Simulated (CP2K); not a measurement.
# C4H8 (methylcyclopropane) at Pade/SZV-MOLOPT-SR-GTH (core potential), part 2 of 2

CP2K 2026.2. The steps go on from the part before.

## Step 3: The triplet, same level

Input file job.inp:

```
&GLOBAL
  PROJECT_NAME job
  RUN_TYPE ENERGY
  PRINT_LEVEL MEDIUM
&END

&FORCE_EVAL
  METHOD QS
  &DFT
    BASIS_SET_FILE_NAME BASIS_MOLOPT
    POTENTIAL_FILE_NAME GTH_POTENTIALS
    MULTIPLICITY 3
    UKS T
    &QS
      METHOD GPW
      EPS_DEFAULT 1.0E-10
    &END
    # plane-wave cutoff in Ry
    &MGRID
      CUTOFF 400
      REL_CUTOFF 50
      NGRIDS 4
    &END
    &POISSON
      PERIODIC NONE
      POISSON_SOLVER MULTIPOLE
    &END
    # self-consistent field
    &SCF
      SCF_GUESS ATOMIC
      EPS_SCF 1.0E-06
      MAX_SCF 40
      &OT
        MINIMIZER CG
        PRECONDITIONER FULL_SINGLE_INVERSE
      &END
      &OUTER_SCF
        EPS_SCF 1.0E-06
        MAX_SCF 5
      &END
    &END
    &XC
      &XC_FUNCTIONAL PADE
      &END
    &END
    # extra output
    &PRINT
      &MOMENTS
        PERIODIC F
        REFERENCE COM
        MAX_MOMENT 1
      &END
      &MO_CUBES
        NLUMO 1
        NHOMO -1
        WRITE_CUBE F
      &END
      &HIRSHFELD OFF
      &END
    &END
  &END
  &SUBSYS
    # box in angstrom
    &CELL
      ABC 10.5 11.1 10
      PERIODIC NONE
    &END
    &COORD
      UNIT bohr
      C     -1.7576343     1.9581342    -0.8322354
      C     -0.7613707    -0.2541682     0.6381605
      C      1.9760866    -0.3696304     1.3428394
      C      0.9363593    -2.1389810    -0.6143500
      H     -3.4570650     1.4543332    -1.8950174
      H     -2.2317666     3.5392681     0.4112044
      H     -0.3478986     2.6280421    -2.1867911
      H     -2.0637699    -1.0229088     2.0248415
      H      2.4895252    -1.1404497     3.1677479
      H      3.1805980     1.1582131     0.7022222
      H      1.4420500    -1.7999641    -2.5702165
      H      0.7405837    -4.1160125    -0.1241550
    &END
    &TOPOLOGY
      &CENTER_COORDINATES
      &END
    &END
    &KIND C
      BASIS_SET SZV-MOLOPT-SR-GTH-q4
      POTENTIAL GTH-PADE-q4
    &END
    &KIND H
      BASIS_SET SZV-MOLOPT-SR-GTH-q1
      POTENTIAL GTH-PADE-q1
    &END
  &END
&END
```

Started as:

```sh
$ OMP_NUM_THREADS=1 cp2k.psmp job.inp > job.out
```

The log of the run:

```text
CP2K| version string:                                       CP2K version 2026.2
 CP2K| Input file name                                                   job.inp

 GLOBAL| Basis set file name                                        BASIS_MOLOPT
 GLOBAL| Potential file name                                      GTH_POTENTIALS
 GLOBAL| Coordinate file name                                      __STD_INPUT__
 GLOBAL| Method name                                                        CP2K
 GLOBAL| Project name                                                        job
 GLOBAL| Run type                                                         ENERGY
 GLOBAL| FFT library                                                       FFTW3
 GLOBAL| Diagonalization library                                       ScaLAPACK
 GLOBAL| Global print level                                               MEDIUM
 GLOBAL| Total number of message passing processes                             1
 GLOBAL| Number of threads for this process                                    1
 GLOBAL| CPU model name                                                  UNKNOWN

 CELL| Volume [angstrom^3]:                                          1165.500000
 CELL| Vector a [angstrom]:      10.500     0.000     0.000   |a| =    10.500000
 CELL| Vector b [angstrom]:       0.000    11.100     0.000   |b| =    11.100000
 CELL| Vector c [angstrom]:       0.000     0.000    10.000   |c| =    10.000000
 CELL| Angle (b,c), alpha [degree]:                                    90.000000
 CELL| Angle (a,c), beta  [degree]:                                    90.000000
 CELL| Angle (a,b), gamma [degree]:                                    90.000000
 CELL| Numerically orthorhombic:                                             YES
 CELL| Periodicity                                                          NONE

 GENERATE|  Preliminary Number of Bonds generated:                             0
 GENERATE|  Achieved consistency in connectivity generation.

 PW_GRID| Information for grid number                                          1
 PW_GRID| Cutoff [a.u.]                                                     25.8
 PW_GRID| spherical cutoff:                                                   NO
 PW_GRID|   Bounds   1              0      49                Points:          50
 PW_GRID|   Bounds   2              0      49                Points:          50
 PW_GRID|   Bounds   3              0      49                Points:          50
 PW_GRID| Volume element (a.u.^3)  0.6292E-01     Volume (a.u.^3)      7865.1840
 PW_GRID| Grid span                                                    HALFSPACE

 DFT| Spin unrestricted (spin-polarized) Kohn-Sham calculation               UKS
 DFT| Multiplicity                                                             3
 DFT| Number of spin states                                                    2
 DFT| Charge                                                                   0
 DFT| Self-interaction correction (SIC)                                       NO
 DFT| Cutoffs: density                                              1.000000E-10
 DFT|          gradient                                             1.000000E-10
 DFT|          tau                                                  1.000000E-10
 DFT|          cutoff_smoothing_range                               0.000000E+00
 DFT| XC density smoothing                                                  NONE
 DFT| XC derivatives                                                          PW

 FUNCTIONAL| PADE:

 QS| Method:                                                                 GPW
 QS| Density plane wave grid type                        NON-SPHERICAL FULLSPACE
 QS| Number of grid levels:                                                    4
 QS| Density cutoff [a.u.]:                                                200.0
 QS| Multi grid cutoff [a.u.]: 1) grid level                               200.0
 QS|                           2) grid level                                66.7
 QS|                           3) grid level                                22.2
 QS|                           4) grid level                                 7.4
 QS| Grid level progression factor:                                          3.0
 QS| Relative density cutoff [a.u.]:                                        25.0
 QS| Interaction thresholds: eps_pgf_orb:                                1.0E-05
 QS|                         eps_filter_matrix:                          0.0E+00
 QS|                         eps_core_charge:                            1.0E-12
 QS|                         eps_rho_gspace:                             1.0E-10
 QS|                         eps_rho_rspace:                             1.0E-10
 QS|                         eps_gvg_rspace:                             1.0E-05
 QS|                         eps_ppl:                                    1.0E-02
 QS|                         eps_ppnl:                                   1.0E-07

 ATOMIC KIND INFORMATION

  1. Atomic kind: C                                     Number of atoms:       4

     Orbital Basis Set                                      SZV-MOLOPT-SR-GTH-q4

       Number of orbital shell sets:                                           1
       Number of orbital shells:                                               2
       Number of primitive Cartesian functions:                                5
[... 139 lines left out ...]
  Decoupling Energy:                                               0.0003699979
[... 7 lines left out ...]
  Decoupling Energy:                                               0.0001998021
[... 7 lines left out ...]
  Decoupling Energy:                                               0.0000685433
[... 7 lines left out ...]
  Decoupling Energy:                                               0.0017572912
[... 7 lines left out ...]
  Decoupling Energy:                                               0.0000262597
[... 7 lines left out ...]
  Decoupling Energy:                                               0.0000172945
[... 7 lines left out ...]
  Decoupling Energy:                                               0.0000147291
[... 7 lines left out ...]
  Decoupling Energy:                                               0.0000136124
[... 7 lines left out ...]
  Decoupling Energy:                                               0.0000151379
[... 7 lines left out ...]
  Decoupling Energy:                                               0.0000151009
[... 7 lines left out ...]
  Decoupling Energy:                                               0.0000147871
[... 7 lines left out ...]
  Decoupling Energy:                                               0.0000151547
[... 7 lines left out ...]
  Decoupling Energy:                                               0.0000149700
[... 7 lines left out ...]
  Decoupling Energy:                                               0.0000097525
[... 7 lines left out ...]
  Decoupling Energy:                                               0.0000179261
[... 7 lines left out ...]
  Decoupling Energy:                                               0.0000234212
[... 7 lines left out ...]
  Decoupling Energy:                                               0.0000224141
[... 7 lines left out ...]
  Decoupling Energy:                                               0.0000230332
[... 7 lines left out ...]
  Decoupling Energy:                                               0.0000261382
[... 7 lines left out ...]
  Decoupling Energy:                                               0.0000261699
[... 15 lines left out ...]
  Exchange-correlation energy:                                 -9.86662827012439
[... 17 lines left out ...]
  Decoupling Energy:                                               0.0000271827
[... 7 lines left out ...]
  Decoupling Energy:                                               0.0000289701
[... 7 lines left out ...]
  Decoupling Energy:                                               0.0000296530
[... 7 lines left out ...]
  Decoupling Energy:                                               0.0000334659
[... 7 lines left out ...]
  Decoupling Energy:                                               0.0000330479
[... 7 lines left out ...]
  Decoupling Energy:                                               0.0000341423
[... 7 lines left out ...]
  Decoupling Energy:                                               0.0000347313
[... 7 lines left out ...]
  Decoupling Energy:                                               0.0000345639
[... 7 lines left out ...]
  Decoupling Energy:                                               0.0000346854
[... 7 lines left out ...]
  Decoupling Energy:                                               0.0000346132
[... 7 lines left out ...]
  Decoupling Energy:                                               0.0000346584
[... 7 lines left out ...]
  Decoupling Energy:                                               0.0000347280
[... 7 lines left out ...]
  Decoupling Energy:                                               0.0000347554
[... 7 lines left out ...]
  Decoupling Energy:                                               0.0000347952
[... 7 lines left out ...]
  Decoupling Energy:                                               0.0000347720
[... 7 lines left out ...]
  Decoupling Energy:                                               0.0000347731
[... 7 lines left out ...]
  Decoupling Energy:                                               0.0000347689
[... 7 lines left out ...]
  Decoupling Energy:                                               0.0000347764
[... 7 lines left out ...]
  Decoupling Energy:                                               0.0000347765
[... 1 line left out ...]
  Decoupling Energy:                                               0.0000347796
     - OT LS       0.13E+00    0.7                      -26.9306429534
  Decoupling Energy:                                               0.0000347777
    38 OT CG       0.13E+00    1.2     0.00000110       -26.9306429537 -7.83E-11
  Decoupling Energy:                                               0.0000347791
     - OT LS       0.24E+00    0.7                      -26.9306429537
  Decoupling Energy:                                               0.0000347803
    39 OT CG       0.24E+00    1.2     0.00000065       -26.9306429537 -8.64E-11

  *** SCF run converged in    39 steps ***

  Electronic density on regular grids:        -23.9999999998        0.0000000002
  Core density on regular grids:               23.9999999980       -0.0000000020
  Total charge density on r-space grids:       -0.0000000017
  Total charge density g-space grids:          -0.0000000017

  Overlap energy of the core charge distribution:               0.00000523439927
  Self energy of the core charge distribution:                -63.03978566037951
  Core Hamiltonian energy:                                     21.91921843029441
  Hartree energy:                                              24.05626282653016
  Exchange-correlation energy:                                 -9.86634378459023

  Total energy:                                               -26.93064295374590

  outer SCF iter =    2 RMS gradient =   0.65E-06 energy =        -26.9306429537
  outer SCF loop converged in   2 iterations or  156 steps

  Integrated spin density:                                          2.0000000000
  Integrated absolute spin density:                                 2.0783294280
  Ideal and single determinant S**2 :                    2.000000       2.003118

 !-----------------------------------------------------------------------------!
                     Mulliken Population Analysis

 #  Atom  Element  Kind  Atomic population (alpha,beta) Net charge  Spin moment
       1     C        1         2.163421     2.184120    -0.347542    -0.020699
       2     C        1         2.451027     1.615308    -0.066335     0.835719
       3     C        1         2.414336     1.851817    -0.266153     0.562520
[... 8 lines of this table left out ...]
      12     H        2         0.443575     0.445331     0.111095    -0.001756
 # Total charge and spin       13.000000    11.000000    -0.000000     2.000000

 !-----------------------------------------------------------------------------!

 ELECTRIC/MAGNETIC MOMENTS
  Reference Point [Bohr]             10.13906907     10.61668625      9.25582086
  Charges
    Electronic=    -24.00000000    Core=    24.00000000    Total=    -0.00000000
  Dipoles are based on the traditional operator.
  Dipole moment [Debye]
    X= -0.8673057E+00 Y=  0.6431140E+00 Z= -0.1222470E+00  Total=      1.0866274

  Eigenvalues of the occupied subspace spin            1
 ---------------------------------------------
      -0.78391712     -0.63002150     -0.50583551     -0.49081932
      -0.42824330     -0.38729792     -0.36371131     -0.33162878
      -0.29123738     -0.27970351     -0.24848685     -0.22544561
       0.19057332
 Fermi Energy [eV] :    5.185764

  Eigenvalues of the occupied subspace spin            2
 ---------------------------------------------
      -0.75062708     -0.62036210     -0.47666255     -0.46795000
      -0.41215964     -0.37008682     -0.34982659     -0.32570003
      -0.27950841     -0.26727800     -0.18797766
 Fermi Energy [eV] :   -5.115132

  Using OT eigensolver for additional unoccupied orbitals spin            1
  Lowest Eigenvalues of the unoccupied subspace spin            1
 -----------------------------------------------------
 OT| Eigensolver reached convergence in 23 iterations
       0.31786941

  Using OT eigensolver for additional unoccupied orbitals spin            2
  Lowest Eigenvalues of the unoccupied subspace spin            2
 -----------------------------------------------------
 OT| Eigensolver reached convergence in 19 iterations
      -0.18726755

 HOMO - LUMO gap [eV] :    3.463903
 HOMO - LUMO gap [eV] :    0.019323

 ENERGY| Total FORCE_EVAL ( QS ) energy [hartree]            -26.930642953745895

 MEMORY| Estimated peak process memory [MiB]                                 863

 -------------------------------------------------------------------------------
 ----                             MULTIGRID INFO                            ----
 -------------------------------------------------------------------------------
 count for grid        1:           1331          cutoff [a.u.]          200.00
 count for grid        2:            646          cutoff [a.u.]           66.67
 count for grid        3:            490          cutoff [a.u.]           22.22
 count for grid        4:            130          cutoff [a.u.]            7.41
 total gridlevel count  :           2597

 -------------------------------------------------------------------------------
 -                                                                             -
 -                                T I M I N G                                  -
 -                                                                             -
 -------------------------------------------------------------------------------
 SUBROUTINE                       CALLS  ASD         SELF TIME        TOTAL TIME
                                MAXIMUM       AVERAGE  MAXIMUM  AVERAGE  MAXIMUM
 CP2K                                 1  1.0    0.120    0.120  150.489  150.489
 qs_energies                          1  2.0    0.000    0.000  149.923  149.923
 scf_env_do_scf                       1  3.0    0.000    0.000  148.983  148.983
 scf_env_do_scf_inner_loop          156  4.0    0.013    0.013  147.356  147.356
 fft_wrap_pw1pw2                   2282  8.9    0.036    0.036   84.371   84.371
 fft_wrap_pw1pw2_200                866  9.6    8.611    8.611   77.751   77.751
 qs_ks_update_qs_env                158  5.0    0.001    0.001   75.379   75.379
 rebuild_ks_matrix                  156  6.0    0.000    0.000   75.363   75.363
 qs_ks_build_kohn_sham_matrix       156  7.0    0.019    0.019   75.363   75.363
 qs_rho_update_rho_low              157  5.0    0.001    0.001   72.592   72.592
 calculate_rho_elec                 314  6.0    2.130    2.130   72.590   72.590
 density_rs2pw                      314  7.0    0.017    0.017   61.823   61.823
 fft3d_s                           2283 10.9   44.899   44.899   44.910   44.910
 qs_vxc_create                      156  8.0    0.002    0.002   34.809   34.809
 xc_rho_set_and_dset_create         156 10.0    0.006    0.006   33.610   33.610
 -------------------------------------------------------------------------------

 -------------------------------------------------------------------------------
```

Run time: 2.5 min. Hardware: 1 thread of Arm Neoverse V1, shared host; peak memory 0.87 GiB.

## Step 4: Results

The summary covers parts 1 to 2.

At Pade/SZV-MOLOPT-SR-GTH (core potential):

| quantity | value |
| --- | --- |
| singlet: total energy | -27.33476 Eh |
| singlet: dipole moment | 0.16 D |
| singlet: HOMO energy | -6.02 eV |
| singlet: LUMO energy | 5.64 eV |
| singlet: HOMO–LUMO gap | 11.66 eV |
| triplet: total energy | -26.93064 Eh |
| triplet: dipole moment | 1.09 D |
| triplet: ⟨S²⟩ | 2.003 |
| vertical energy of the triplet above the singlet | 10.996 eV |

**Reading.** At this shape the triplet lies 11.00 eV (254 kcal/mol) above the singlet. In a minimal basis such a difference can be off by several eV, whatever the method.
